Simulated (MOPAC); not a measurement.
MOPAC input (PM3):

```
PM3 PRECISE GNORM=0.05 LET XYZ CHARGE=1 GEO-OK AUX(PRECISION=9) THREADS=1
HF2O

F    -0.02225252 1    1.11779558 1   -0.29098290 1
O     0.18529947 1   -0.00260891 1    0.50398691 1
F    -0.07464433 1   -1.11750055 1   -0.28329124 1
H    -0.61032413 1    0.01821598 1    1.13657204 1
```

Q: What heat of formation does the run end on?

A: 252.68 kcal/mol.
